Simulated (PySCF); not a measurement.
**AlH (SMILES [AlH]) at r2SCAN/def2-TZVPPD**

What is the energy change on altering one bond length of AlH at r2SCAN/def2-TZVPPD? Input form: a Python script.

The results are computed with PySCF 2.14.0.

5 further runs of the same task are left out: 1 that didn't finish, 4 set aside as unsound or not needed. Runs told in other sessions of the task aren't counted.

### Step 1. The structure to begin with

The species is AlH (2 atoms), meant as a singlet with charge 0. SMILES: `[AlH]`. The shape comes from GFN2-xTB, which is rough for such elements, and wasn't checked as a minimum.

Bond lengths: Al1–H2 1.613 Å.

### Step 2. A single-point energy at r2SCAN/def2-TZVPPD

File job.py:

```python
from pyscf import gto, dft

system = gto.Mole()
system.atom = 'Al 0.000000 0.000000 0.000000; H 0.000000 0.000000 1.613470'
system.max_memory = 1860
system.verbose = 3
system.charge = 0
system.spin = 0
system.basis = 'def2-tzvppd'
system.build()

mf = dft.RKS(system, xc='r2scan')
mf.grids.level = 5
mf.conv_tol = 1e-10
mf.kernel()
if not mf.converged:
    mf = mf.newton().run(mf.mo_coeff, mf.mo_occ)

energy = mf.e_tot
print('E(%s) = %.9f' % ('R2SCAN', energy))
```

Launch:

```
$ OMP_NUM_THREADS=1 python job.py
```

What it wrote:

```text
converged SCF energy = -242.941354729278
E(R2SCAN) = -242.941354729
```

It took 4.2 s on 1 thread of Arm Neoverse V2, shared host; peak memory 0.33 GiB.

### Step 3. The distorted shape, same level

File job.py:

```python
from pyscf import gto, dft

mol = gto.M(
    atom='''
Al     0.000000     0.000000    -0.806730
H      0.000000     0.000000     1.613470
''',
    basis='def2-tzvppd',
    verbose=3,
    max_memory=1860,
    spin=0,
    charge=0,
)

calc0 = dft.RKS(mol)
calc0.xc = 'r2scan'
calc0.conv_tol = 1e-10
calc0.grids.level = 5
calc0.kernel()
if not calc0.converged:
    calc0 = calc0.newton().run(calc0.mo_coeff, calc0.mo_occ)

etot = calc0.e_tot
print('E(%s) = %.9f' % ('R2SCAN', etot))
```

Launch:

```
$ OMP_NUM_THREADS=1 python job.py
```

What it wrote:

```text
converged SCF energy = -242.898771776512
E(R2SCAN) = -242.898771777
```

Run time: 4.5 s. Hardware: 1 thread of Arm Neoverse V2, shared host; peak memory 0.33 GiB.

### Step 4. Outcome

Level: r2SCAN/def2-TZVPPD.

| quantity | value |
| --- | --- |
| first shape: total energy | -242.94135 Eh |
| first shape: dipole moment | 0.13 D |
| first shape: HOMO energy | -5.05 eV |
| first shape: LUMO energy | -2.35 eV |
| first shape: HOMO–LUMO gap | 2.70 eV |
| distorted shape: total energy | -242.89877 Eh |
| distorted shape: dipole moment | 3.11 D |
| distorted shape: HOMO energy | -4.97 eV |
| distorted shape: LUMO energy | -2.82 eV |
| distorted shape: HOMO–LUMO gap | 2.15 eV |
| energy change with the Al1–H2 bond stretched from 1.613 to 2.420 Å | 1.159 eV |

What this shows: One bond (distorted shape) is far stretched, which a spin-restricted single reference describes badly; a broken-symmetry solution may lie lower. With the Al1–H2 bond stretched from 1.613 to 2.420 Å the energy rises by 1.16 eV (27 kcal/mol). The first shape isn't relaxed at this level, so the change isn't measured from a minimum. A restricted reference can't describe the breaking bond well at this length.
